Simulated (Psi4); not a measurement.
# U-revPBE/def2-TZVP run of BSiH4 (SMILES [BH][SiH3])

What is the vertical doublet–quartet gap of BSiH4 at U-revPBE/def2-TZVP? 

The results are computed with Psi4 1.11.

1 further run of the same task is left out (set aside as unsound or not needed).

## (1) The molecule

BSiH4 has 6 atoms, charge 0, and is taken as a doublet. As SMILES, `[BH][SiH3]`. Geometry: relaxed at GFN2-xTB.

Bond lengths: B1–Si2 1.908 Å, B1–H3 1.158 Å, Si2–H4 1.483 Å, Si2–H5 1.476 Å, Si2–H6 1.476 Å. Angles: B1–Si2–H4 119.8°, B1–Si2–H5 111.1°, B1–Si2–H6 111.7°, Si2–B1–H3 148.3°, H4–Si2–H5 103.5°, H4–Si2–H6 103.4°, H5–Si2–H6 106.3°.

## (2) A single-point energy at U-revPBE/def2-TZVP

bh4si.inp reads:

```
memory 1600 mb

molecule {
  0 2
  B      0.938510    -0.830080     0.651420
  Si    -0.268720     0.378400    -0.198310
  H      1.206890    -1.921260     0.929580
  H     -1.511470    -0.138420    -0.820190
  H      0.392690     1.102720    -1.300860
  H     -0.757900     1.408630     0.738360
  symmetry c1
}

set reference uks
set puream true
set e_convergence 1e-09
set d_convergence 1e-08
set scf_type pk
set dft_radial_points 99
set dft_spherical_points 590
set maxiter 200

result, w = energy('revpbe/def2-TZVP', return_wfn=True)
print_variables()
```

Run with:

```bash
$ psi4 bh4si.inp bh4si.out -n 1
```

bh4si.out:

```text
[...]
  Running in c1 symmetry.
[...]
  Nuclear repulsion =   43.128188468135626
[...]
  Multiplicity = 2
[...]
  Nalpha       = 12
  Nbeta        = 11
[...]
    Number of basis functions: 92
[...]
   @UKS iter   1:  -316.45684640407563   -3.41971e-01   4.85787e-03 ADIIS/DIIS
[...]
   @UKS iter  13:  -316.57171855547176   -2.52953e-11   8.10704e-09 DIIS
[...]
   @S^2 Observed:                7.538077019E-01
[...]
    Orbital Energies [Eh]
    ---------------------
    Alpha Occupied:
       1A    -65.401465     2A     -6.561922     3A     -5.043066
       4A     -3.447653     5A     -3.447335     6A     -3.446413
       7A     -0.512501     8A     -0.428675     9A     -0.316816
      10A     -0.315750    11A     -0.301613    12A     -0.174290
    Alpha Virtual:
      13A     -0.141660    14A      0.016042    15A      0.025102
      16A      0.037086    17A      0.037709    18A      0.066134
      19A      0.107437    20A      0.113767    21A      0.122512
      22A      0.155193    23A      0.164885    24A      0.166707
      25A      0.186055    26A      0.198666    27A      0.259810
[...]
  @UKS Final Energy:  -316.57171855547176
   => Energetics <=
    Nuclear Repulsion Energy =             43.1281884681356260
    One-Electron Energy =                -521.9663347511932443
    Two-Electron Energy =                 188.6170515259326521
    DFT Exchange-Correlation Energy =     -26.3506237983467884
    Empirical Dispersion Energy =           0.0000000000000000
    VV10 Nonlocal Energy =                  0.0000000000000000
    Total Energy =                       -316.5717185554717616
[...]
 Multipole Moments:
 ------------------------------------------------------------------------------------
     Multipole            Electronic (a.u.)      Nuclear  (a.u.)        Total (a.u.)
 ------------------------------------------------------------------------------------
 L = 1.  Multiply by 2.5417464519 to convert [e a0] to [Debye]
 Dipole X            :          1.6967796           -1.6689275            0.0278522
 Dipole Y            :         -1.2922720            1.0986190           -0.1936530
 Dipole Z            :          1.1651372           -1.1267739            0.0383632
 Magnitude           :                                                    0.1993714
[...]
```

Run time: 15 s. Hardware: 1 thread of AMD EPYC 9R45 (Zen 5), shared host; peak memory 0.76 GiB.

## (3) The quartet: energy and forces at U-revPBE/def2-TZVP

calc.dat reads:

```
memory 1600 MB

molecule {
  0 4
  B
  Si 1 1.907844
  H 1 1.157616 2 148.29837
  H 2 1.482655 1 119.76199 3 2.35337
  H 2 1.47571 4 103.49692 1 124.31908
  H 2 1.475812 5 106.26717 4 -108.55819
  symmetry c1
}

set basis def2-TZVP
set reference uks
set puream true
set e_convergence 1e-09
set d_convergence 1e-08
set scf_type pk
set dft_radial_points 99
set dft_spherical_points 590
set maxiter 200

energy_value, wavefunction = gradient('revpbe', return_wfn=True)
oeprop(wavefunction, 'WIBERG_LOWDIN_INDICES', 'MAYER_INDICES', 'LOWDIN_CHARGES', title='REVPBE')
```

Run with:

```bash
$ psi4 calc.dat calc.out -n 1
```

calc.out (excerpt; [...] marks lines left out):

```text
[...]
  Running in c1 symmetry.
[...]
  Nuclear repulsion =   43.128188673615725
[...]
  Multiplicity = 4
[...]
  Nalpha       = 13
  Nbeta        = 10
[...]
    Number of basis functions: 92
[...]
   @UKS iter   1:  -316.15534649773008   -4.04712e-02   6.21492e-03 DIIS/ADIIS
[...]
   @UKS iter  16:  -316.43582771450775   -1.08002e-12   4.28240e-09 DIIS
[...]
   @S^2 Observed:                3.756475441E+00
[...]
  @UKS Final Energy:  -316.43582771450775
   => Energetics <=
    Nuclear Repulsion Energy =             43.1281886736157247
    One-Electron Energy =                -521.1881636555149271
    Two-Electron Energy =                 187.9574321944801341
    DFT Exchange-Correlation Energy =     -26.3332849270886769
    Empirical Dispersion Energy =           0.0000000000000000
    VV10 Nonlocal Energy =                  0.0000000000000000
    Total Energy =                       -316.4358277145077523
[...]
 Multipole Moments:
 ------------------------------------------------------------------------------------
     Multipole            Electronic (a.u.)      Nuclear  (a.u.)        Total (a.u.)
 ------------------------------------------------------------------------------------
 L = 1.  Multiply by 2.5417464519 to convert [e a0] to [Debye]
 Dipole X            :         -0.0085021            0.0121023            0.0036002
 Dipole Y            :         -0.3660280            0.4267998            0.0607718
 Dipole Z            :         -1.7956571            2.2537962            0.4581392
 Magnitude           :                                                    0.4621663
[...]
  -Total Gradient:
     Atom            X                  Y                   Z
    ------   -----------------  -----------------  -----------------
       1       -0.000161115871     0.035435859099     0.009972698705
       2        0.000400697510    -0.019483781538    -0.033625566493
       3        0.000181610859    -0.023444029368     0.016456870644
       4        0.000382598627    -0.009283922229    -0.001267872902
       5       -0.015605810614     0.007780570773     0.004015167050
       6        0.014802117028     0.008995221786     0.004449144672
[...]
```

Run time: 21 s. Hardware: 1 thread of AMD EPYC 9R45 (Zen 5), shared host; peak memory 0.78 GiB.

## (4) What came out

Level: U-revPBE/def2-TZVP.

```
                                        quantity          value
                           doublet: total energy  -316.57172 Eh
                          doublet: dipole moment         0.51 D
     doublet: HOMO energy (highest over α and β)       -4.74 eV
      doublet: LUMO energy (lowest over α and β)       -3.85 eV
                                   doublet: ⟨S²⟩          0.754
                           quartet: total energy  -316.43583 Eh
                          quartet: dipole moment         1.17 D
     quartet: HOMO energy (highest over α and β)       -4.54 eV
                                   quartet: ⟨S²⟩          3.756
               quartet: largest force on an atom     1.998 eV/Å
vertical energy of the quartet above the doublet       3.698 eV
```

**Reading.** At this shape the quartet lies 3.70 eV (85 kcal/mol) above the doublet.
